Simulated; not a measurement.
**Nudged elastic band run: C₃H₄N, charge -1**

Input file:

```yaml
crystal:
  periodic: [false, false, false]
  atoms:
    - { symbol: C, position_ang: [1.213746, 1.202497, 0.569312] }
    - { symbol: C, position_ang: [0.811469, 0.049833, -0.028138] }
    - { symbol: "N", position_ang: [-0.173417, -0.423158, -0.690743] }
    - { symbol: C, position_ang: [-1.248466, -1.168352, -0.54007] }
    - { symbol: H, position_ang: [2.226077, 1.313128, 1.006656] }
    - { symbol: H, position_ang: [0.55673, 2.102194, 0.666102] }
    - { symbol: H, position_ang: [-1.809715, -1.510652, -1.433266] }
    - { symbol: H, position_ang: [-1.576424, -1.565479, 0.450146] }
total_charge: -1
basis:
  gaussian: { orbitals: def2-SVP }
hamiltonian:
  xc: pbe
  dispersion: d4
neb:
  order_check: false
  images: 5
  f_tol: 0.03
  max_iterations: 60
  final_atoms:
    - { symbol: C, position_ang: [1.21205611, 1.20093039, 0.56945128] }
    - { symbol: C, position_ang: [0.81463377, 0.04607711, -0.02633735] }
    - { symbol: "N", position_ang: [-0.16748308, -0.42746636, -0.69316976] }
    - { symbol: C, position_ang: [-1.24600197, -1.16730408, -0.5404087] }
    - { symbol: H, position_ang: [0.5548883, 2.10165646, 0.65387744] }
    - { symbol: H, position_ang: [2.21916489, 1.31243966, 1.0181868] }
    - { symbol: H, position_ang: [-1.80584829, -1.51195384, -1.43321994] }
    - { symbol: H, position_ang: [-1.58140974, -1.55436834, 0.45161923] }
  initial_path:
    images:
      - { positions_ang: [[1.213746, 1.202497, 0.569312], [0.811469, 0.049833, -0.028138], [-0.173417, -0.423158, -0.690743], [-1.248466, -1.168352, -0.54007], [2.226077, 1.313128, 1.006656], [0.55673, 2.102194, 0.666102], [-1.809715, -1.510652, -1.433266], [-1.576424, -1.565479, 0.450146]] }
      - { positions_ang: [[1.20539904, 1.20187451, 0.58573184], [0.74381871, 0.05726338, 0.06520382], [-0.13970138, -0.47260218, -0.65216214], [-1.25094571, -1.15319859, -0.57488721], [2.17722324, 1.40005133, 0.70850599], [0.65338157, 2.01430343, 0.9266621], [-1.67148095, -1.64754613, -1.41256261], [-1.71769452, -1.40013474, 0.3535072]] }
      - { positions_ang: [[1.19705207, 1.20125201, 0.60215168], [0.67616843, 0.06469375, 0.15854564], [-0.10598575, -0.52204636, -0.61358127], [-1.25342542, -1.13804519, -0.60970442], [2.12836947, 1.48697467, 0.41035598], [0.75003314, 1.92641285, 1.18722221], [-1.53324691, -1.78444025, -1.39185922], [-1.85896503, -1.23479048, 0.25686841]] }
      - { positions_ang: [[1.18870511, 1.20062952, 0.61857152], [0.60851814, 0.07212413, 0.25188746], [-0.07227013, -0.57149054, -0.57500041], [-1.25590514, -1.12289178, -0.64452163], [2.07951571, 1.573898, 0.11220596], [0.84668471, 1.83852228, 1.44778231], [-1.39501286, -1.92133438, -1.37115583], [-2.00023555, -1.06944622, 0.16022961]] }
      - { positions_ang: [[1.19648878, 1.20072981, 0.60219811], [0.67722335, 0.06344179, 0.15914586], [-0.10400778, -0.52348248, -0.61439019], [-1.25260408, -1.13769588, -0.60981732], [1.57130657, 1.74981749, 0.29276312], [1.30417811, 1.6631614, 1.30458381], [-1.531958, -1.7848742, -1.39184387], [-1.86062695, -1.23108692, 0.25735949]] }
      - { positions_ang: [[1.20427245, 1.2008301, 0.58582469], [0.74592856, 0.05475945, 0.06640426], [-0.13574543, -0.47547442, -0.65377998], [-1.24930303, -1.15249998, -0.57511301], [1.06309744, 1.92573698, 0.47332028], [1.7616715, 1.48780053, 1.1613853], [-1.66890315, -1.64841402, -1.4125319], [-1.72101834, -1.39272763, 0.35448936]] }
      - { positions_ang: [[1.21205611, 1.20093039, 0.56945128], [0.81463377, 0.04607711, -0.02633735], [-0.16748308, -0.42746636, -0.69316976], [-1.24600197, -1.16730408, -0.5404087], [0.5548883, 2.10165646, 0.65387744], [2.21916489, 1.31243966, 1.0181868], [-1.80584829, -1.51195384, -1.43321994], [-1.58140974, -1.55436834, 0.45161923]] }
```

Run as:

```bash
$ dft run input.yaml --threads 1 --pin off --max-ram 2048MiB --backend cpu --events-out ev --progress --plain --runs-dir out
```

Output, in part (warnings, iteration lines, the closing report on the highest movable image, with atoms numbered from 0):

```
NEB end point (image 0): max|allowed force component| = 1.318e-2 eV/Å (the criterion of neb.relax_end_points is 1.000e-2)
NEB end point (image 6): max|allowed force component| = 1.178e-2 eV/Å (the criterion of neb.relax_end_points is 1.000e-2)
NEB iter   1: max|band force component| = 3.650e1 eV/Å  barrier→ = 9.6298 eV  barrier← = 9.6299 eV  Δτ_max = 0.1952 Å  (234 SCF iters)
NEB iter   2: max|band force component| = 9.705e0 eV/Å  barrier→ = 5.3013 eV  barrier← = 5.3014 eV  Δτ_max = 0.1845 Å  (180 SCF iters)
NEB iter   3: max|band force component| = 5.661e0 eV/Å  barrier→ = 2.3438 eV  barrier← = 2.3438 eV  Δτ_max = 0.1949 Å  (174 SCF iters)
NEB iter   4: max|band force component| = 2.276e0 eV/Å  barrier→ = 1.2880 eV  barrier← = 1.2880 eV  Δτ_max = 0.2000 Å  (168 SCF iters)
NEB iter   5: max|band force component| = 1.431e0 eV/Å  barrier→ = 1.1787 eV  barrier← = 1.1787 eV  Δτ_max = 0.2000 Å  (176 SCF iters)
NEB iter   6: max|band force component| = 2.847e0 eV/Å  barrier→ = 1.1700 eV  barrier← = 1.1700 eV  Δτ_max = 0.1035 Å  (162 SCF iters)
NEB iter   7: max|band force component| = 1.130e0 eV/Å  barrier→ = 1.0896 eV  barrier← = 1.0896 eV  Δτ_max = 0.0798 Å  (157 SCF iters)
NEB iter   8: max|band force component| = 5.185e-1 eV/Å  barrier→ = 1.0492 eV  barrier← = 1.0493 eV  Δτ_max = 0.0811 Å  (150 SCF iters)
NEB iter   9: max|band force component| = 4.845e-1 eV/Å  barrier→ = 1.0182 eV  barrier← = 1.0182 eV  CI = image 3  Δτ_max = 0.0931 Å  (154 SCF iters)
NEB iter  10: max|band force component| = 3.482e-1 eV/Å  barrier→ = 1.0107 eV  barrier← = 1.0107 eV  CI = image 3  Δτ_max = 0.0641 Å  (156 SCF iters)
NEB iter  11: max|band force component| = 2.134e-1 eV/Å  barrier→ = 1.0085 eV  barrier← = 1.0086 eV  CI = image 3  Δτ_max = 0.0554 Å  (154 SCF iters)
NEB iter  12: max|band force component| = 1.376e-1 eV/Å  barrier→ = 1.0068 eV  barrier← = 1.0069 eV  CI = image 3  Δτ_max = 0.0319 Å  (156 SCF iters)
NEB iter  13: max|band force component| = 9.956e-2 eV/Å  barrier→ = 1.0051 eV  barrier← = 1.0052 eV  CI = image 3  Δτ_max = 0.0344 Å  (158 SCF iters)
NEB iter  14: max|band force component| = 1.162e-1 eV/Å  barrier→ = 1.0044 eV  barrier← = 1.0045 eV  CI = image 3  Δτ_max = 0.0172 Å  (160 SCF iters)
NEB iter  15: max|band force component| = 9.652e-2 eV/Å  barrier→ = 1.0042 eV  barrier← = 1.0043 eV  CI = image 3  Δτ_max = 0.0172 Å  (160 SCF iters)
NEB iter  16: max|band force component| = 6.590e-2 eV/Å  barrier→ = 1.0041 eV  barrier← = 1.0042 eV  CI = image 3  Δτ_max = 0.0172 Å  (161 SCF iters)
NEB iter  17: max|band force component| = 5.791e-2 eV/Å  barrier→ = 1.0040 eV  barrier← = 1.0040 eV  CI = image 3  Δτ_max = 0.0153 Å  (151 SCF iters)
NEB iter  18: max|band force component| = 4.177e-2 eV/Å  barrier→ = 1.0039 eV  barrier← = 1.0039 eV  CI = image 3  Δτ_max = 0.0114 Å  (152 SCF iters)
NEB iter  19: max|band force component| = 3.021e-2 eV/Å  barrier→ = 1.0038 eV  barrier← = 1.0038 eV  CI = image 3  Δτ_max = 0.0057 Å  (144 SCF iters)
NEB iter  20: max|band force component| = 2.313e-2 eV/Å  barrier→ = 1.0037 eV  barrier← = 1.0038 eV  CI = image 3  Δτ_max = 0.0000 Å  (274 SCF iters)
Total energy: -4653.62590422 eV, -171.0175976391 hartree
Atom 0 at     1.245704     1.460537     0.487499 Å, force     0.003786     0.011087    -0.000492 eV/Å
Atom 1 at     0.355864     0.449803     0.127956 Å, force    -0.009118    -0.012193     0.002335 eV/Å
Atom 2 at    -0.434276    -0.375741    -0.216595 Å, force    -0.004158    -0.000272    -0.010999 eV/Å
Atom 3 at    -1.505914    -1.089813    -0.834795 Å, force     0.005305     0.001757     0.007484 eV/Å
Atom 4 at     2.292050     1.294301     0.165071 Å, force     0.004292    -0.001314    -0.001253 eV/Å
Atom 5 at     1.169528     1.793241     1.541073 Å, force    -0.000299     0.000143     0.003874 eV/Å
Atom 6 at    -1.026475    -2.003011    -1.288568 Å, force     0.000059    -0.000500    -0.000047 eV/Å
Atom 7 at    -2.096480    -1.529305     0.018360 Å, force     0.000133     0.001291    -0.000903 eV/Å
Dipole moment:     0.415435    -0.176482     0.403691 e Å
```

It converged. A vibrational analysis at the climbing image gives one clearly imaginary mode, 634i cm⁻¹: a first-order saddle point. Limits of this set-up: an anion without diffuse functions, the dipole of an ion depends on the origin.

Final band (atoms are numbered from 1 in the order of the input):

```tsv
image	path coordinate (Å)	energy (eV)	angle C1–C2–N3 (°)
0	0.00	0.00	140
1	0.82	0.08	163
2	1.65	0.51	178
3	2.47	1.00	177
4	3.34	0.46	177
5	4.21	0.09	161
6	5.08	0.00	140
```

The run took 83 s on 1 thread of AMD EPYC 9R45 96-Core Processor (Zen 5), on a shared host, peak memory 0.17 GiB.
